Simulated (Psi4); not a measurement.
# A Psi4 job on C2HClF (SMILES [H]/[C]=C(\F)Cl)

Aim: the charge distribution of C2HClF.

The results are computed with Psi4 1.11.

6 further runs of the same task are left out: 6 set aside as unsound or not needed.

## 1. The molecule

C2HClF has 5 atoms, charge 0, and is taken as a doublet. As SMILES, `[H]/[C]=C(\F)Cl`. Geometry: relaxed at GFN2-xTB.

Bond lengths: C1–C2 1.280 Å, C2–F3 1.352 Å, C2–Cl4 1.746 Å, C1–H5 1.055 Å. Angles: C1–C2–F3 127.0°, C1–C2–Cl4 123.0°, F3–C2–Cl4 110.1°, C2–C1–H5 156.5°.

## 2. The run

input.inp

```
memory 1600 MB

molecule {
  0 2
  C
  C 1 1.280329
  F 2 1.352127 1 126.9695
  Cl 2 1.74564 1 122.96484 3 179.96904
  H 1 1.054503 2 156.4522 3 -0.14706
  units angstrom
  symmetry c2h
}

set basis aug-cc-pCVDZ
set reference uks
set scf_type df

energy_value, wavefunction = energy("revb3lyp", return_wfn=True)
oeprop(wavefunction, "MBIS_CHARGES", "LOWDIN_CHARGES", "QUADRUPOLE", "MAYER_INDICES", "NO_OCCUPATIONS", title="REVB3LYP")
```

Command:

```console
$ psi4 -n 1 input.inp input.out
```

input.out:

```text
Psi4 1.11 release

Molecule: geometry: Molecule is not complete, please use 'update_geometry'
                    once all variables are set.

RuntimeError:
Fatal Error: User specified point group (C2h(Z)) is not a subgroup of the highest detected point group (C1). If this is because the symmetry increased, try to start the calculation again from the last geometry, after checking any symmetry-dependent input, such as DOCC.

Printing out the relevant lines from the Psithon --> Python processed input file:
    """)
    core.IO.set_default_namespace("")
    core.set_global_option("BASIS", "aug-cc-pCVDZ")
    core.set_global_option("REFERENCE", "uks")
    core.set_global_option("SCF_TYPE", "df")
--> energy_value, wavefunction = energy("revb3lyp", return_wfn=True)
    oeprop(wavefunction, "MBIS_CHARGES", "LOWDIN_CHARGES", "QUADRUPOLE", "MAYER_INDICES", "NO_OCCUPATIONS", title="REVB3LYP")

!----------------------------------------------------------------------------------!
!                                                                                  !
! Fatal Error: User specified point group (C2h(Z)) is not a subgroup of the        !
!     highest detected point group (C1). If this is because the symmetry           !
!     increased, try to start the calculation again from the last geometry, after  !
!     checking any symmetry-dependent input, such as DOCC.                         !
!                                                                                  !
!----------------------------------------------------------------------------------!

    Psi4 run time: 0:00:00.05
```

Run time: 0.96 s. Hardware: 1 thread of Intel Xeon Platinum 8488C (Sapphire Rapids), shared host; peak memory 0.13 GiB.

## 3. Reading the log

The program refused the input.

The log says `Fatal Error: User specified point group`. The fault: the symmetry typed doesn't match the structure or state. To mend it: symmetry c1 in place of c2h.
